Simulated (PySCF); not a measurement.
# Mayer bond orders and bond lengths

Species: C4HFN (charge -1).
Atom-mapped SMILES: `[CH:1]#[C:2][C-:3]([F:4])[C:5]#[N:6]` (hydrogens: H7 on C1)

Bond orders from the PBE0/pcSseg-1 density (PySCF). Geometry: GFN2-xTB; no solvent, vibrations or thermal averaging. The pcSseg-1 basis has no diffuse functions, a weakness for an anion.

(1) Where do the orders between heavy atoms depart from those drawn in the SMILES?

(2) Give the Mayer order of every bond between heavy atoms, beside its length.

Answers

(1) The largest departure is 0.443, at C1–C2 (drawn triple, 2.557). Drawn single, order above 1.12: C2–C3 (1.259) and C3–C5 (1.229). Drawn single, order below 0.88: C3–F4 (0.866). Drawn double or triple, more than 0.30 short of the drawn order: C1–C2 (2.557). The SMILES, with its formal charges, is one Lewis structure only.

(2) 
```
 bond  drawn as  length (Å)  Mayer order
C1–C2    triple       1.222        2.557
C2–C3    single       1.372        1.259
C3–F4    single       1.431        0.866
C3–C5    single       1.360        1.229
C5–N6    triple       1.169        2.893
```

Bonds between the same two heavy elements. C–C: lowest C3–C5 (1.229, 1.360 Å), highest C1–C2 (2.557, 1.222 Å); in 1 of the 3 pairs the longer bond (by over 0.003 Å) has the higher order (by 0.02 or more).

And the bonds to hydrogen?

C–H: 0.98 (1 bond).

Sum the orders of all bonds at each heavy atom with more than one neighbour and set the sums beside the valence in the SMILES.

C1 3.538 (drawn 4), C2 3.816 (drawn 4), C3 3.354 (drawn 3), C5 4.122 (drawn 4). Orders between atoms that aren't bonded are not in these sums.

The Mayer order sums products of elements of PS (density times overlap matrix) between the two atoms' basis functions, so it depends on the basis set.

These values come from a run that also computed NMR shieldings. The run took 9.4 s (grids of density and orbitals included) on an Arm Neoverse V1 with one thread, no GPU, shared host, and the process peaked at 0.51 GiB of memory.
